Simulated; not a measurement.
Reaction (atomization): `C=C(Cl)C(C)=O` → 4 C• + Cl• + 5 H• + O•

Computed with an electronic-structure code on PBE0-D4/def2-TZVP structures; ΔE is electronic, products minus reactants. CCSD(T)/CBS adds triple-zeta CCSD(T) − MP2 to the extrapolated MP2 energy (def2 sets, frozen cores). This one scheme is used for every species, atoms too. Functionals use def2-TZVPP. Open shells (•) are unrestricted, without spin–orbit coupling. Spin–orbit coupling would lower the free atoms: a little for C, Cl, O. One conformer a species, not always the lowest.

CCSD(T)/CBS gives +47.82 eV.

Problem. Another level gave +49.45 eV. Which?
A. PBE/def2-TZVPP
B. r2SCAN-D4/def2-TZVPP
C. MP2/def2-TZVPP
D. B2PLYP/def2-TZVPP

Solution. A. PBE 49.45, r2SCAN-D4 48.24, B2PLYP 47.45, MP2/def2-TZVPP 47.88 eV.

Largest T1 diagnostic among the species: 0.013.

In def2-TZVPP, CCSD(T) changes the Hartree–Fock value by +12.31 eV (the triples alone add +0.95 eV) and MP2 changes it by +13.59 eV; breaking electron pairs costs correlation energy, which Hartree–Fock lacks. The D4 term adds +0.42 eV with B3LYP and +0.22 eV with PBE0; it sums over pairs of atoms, weighted by their polarisabilities, and B3LYP, whose exchange is more repulsive, gets the larger term. From PBE to PBE0 (25 % exact exchange), in def2-TZVPP and without D4, ΔE moves by −1.21 eV: exact exchange takes away binding that semilocal exchange gives to molecules.

B3LYP here is the variant with VWN-RPA as its local correlation; programs differ in this.

For atomizations the MP2-based limit and the directly extrapolated one differ by several kJ/mol either way, and by 10 to 25 for some Ge, Se and Sn compounds, so smaller differences from it don't rank the levels.

Wall-clock times of runs on species here (11 atoms): PBE0-D4/def2-TZVPP single point, 3.1 s; r2SCAN-D4/def2-TZVPP single point, 4.6 s; PBE0-D4/def2-TZVP relaxation, 24 s; CCSD(T)/def2-TZVPP single point, 3.9 min. They ran on 4 threads of Arm Neoverse V2. The hosts were shared, and the program was a development build.
